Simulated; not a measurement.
Reaction (hydrogen abstraction from a C–H bond): `CCCF` + H• → `[CH2]CCF`• + H₂

Computed with an electronic-structure code on PBE0-D4/def2-TZVP structures; ΔE is electronic, products minus reactants. CCSD(T)/CBS adds triple-zeta CCSD(T) − MP2 to the extrapolated MP2 energy (def2 sets, frozen cores). This one scheme is used for every species, atoms too. Functionals use def2-TZVPP. B3LYP here is the variant with VWN-RPA as its local correlation; programs differ in this. HSE06 is defined as in plane-wave codes. No spin–orbit coupling; open shells (•) take unrestricted orbitals. Each species was taken in one conformer, which may not be the lowest.

```tsv
level	ΔE (kJ/mol)	difference from CCSD(T)/CBS
LDA (SPW92)	19.1	19.3
PBE-D4	4.4	4.6
revPBE-D4	-5.3	-5.1
BLYP-D4	-14.6	-14.4
r2SCAN-D4	-15.0	-14.8
B97M-V	0.1	0.3
PBE0-D4	5.0	5.2
B3LYP-D4	-12.0	-11.8
r2SCAN0-D4	-13.1	-12.9
BHLYP-D4	-10.2	-10.0
CAM-B3LYP-D4	-5.6	-5.4
ωB97X-V	5.1	5.3
ωB97M-V	2.9	3.1
B2PLYP	-3.7	-3.5
PBE-QIDH	9.7	9.9
PBE	3.3	3.5
revPBE	-9.3	-9.1
PBE0	4.1	4.3
B3LYP	-13.7	-13.5
r2SCANh	-14.6	-14.4
r2SCAN0	-13.5	-13.3
HSE06	4.3	4.5
BHLYP	-11.2	-11.0
CAM-B3LYP	-6.5	-6.3
LC-ωPBE	4.0	4.2
HF/def2-SVP	7.7	7.9
MP2/def2-SVP	30.8	31.0
CCSD/def2-SVP	9.9	10.1
CCSD(T)/def2-SVP	12.8	13.0
HF/def2-TZVPP	-2.0	-1.8
MP2/def2-TZVPP	19.2	19.4
SCS-MP2/def2-TZVPP	9.5	9.7
CCSD/def2-TZVPP	-3.7	-3.5
CCSD(T)/def2-TZVPP	0.1	0.3
HF/def2-QZVPP	-2.5	-2.3
MP2/def2-QZVPP	18.9	19.1
SCS-MP2/def2-QZVPP	9.2	9.4
HF/CBS(def2)	-2.6	-2.4
MP2/CBS(def2)	18.9	19.1
CCSD/CBS(def2)	-4.0	-3.8
CCSD(T)/CBS	-0.2	0
```

Largest T1 diagnostic among the species: 0.011.

At CCSD(T), def2-SVP lies +13.0 kJ/mol from the extrapolated value and def2-TZVPP +0.3 kJ/mol. Leaving LDA and LC-ωPBE aside and taking each functional with its dispersion term where it has one, the values spread over 24.7 kJ/mol, from r2SCAN-D4 to PBE-QIDH. LDA lies +15.8 kJ/mol from PBE without D4.

CCSD(T)/CBS has its own doubt, a few kJ/mol and more with outer-core shells, so smaller differences from it don't rank the levels.

Wall times of runs on species here (2 to 11 atoms): CCSD(T)/def2-QZVPP single point, 0.15 s on 2 threads; CAM-B3LYP-D4/def2-TZVPP single point (3 runs), 0.1 to 2.9 s each on 2 to 4 threads; CCSD(T)/def2-SVP single point (3 runs), 0.1 to 7.5 s each on 2 to 4 threads; r2SCAN-D4/def2-TZVPP single point (3 runs), 0.2 to 5.5 s each on 2 to 4 threads; wB97M-V/def2-TZVPP single point (3 runs), 0.15 to 9.5 s each on 2 to 4 threads; PBE0-D4/def2-TZVP vibrational analysis (3 runs), 0.15 to 91 s each on 2 to 4 threads. They ran on Arm Neoverse V2 or Intel Xeon Platinum 8175M (where recorded). Some hosts were shared, and the program was a development build.
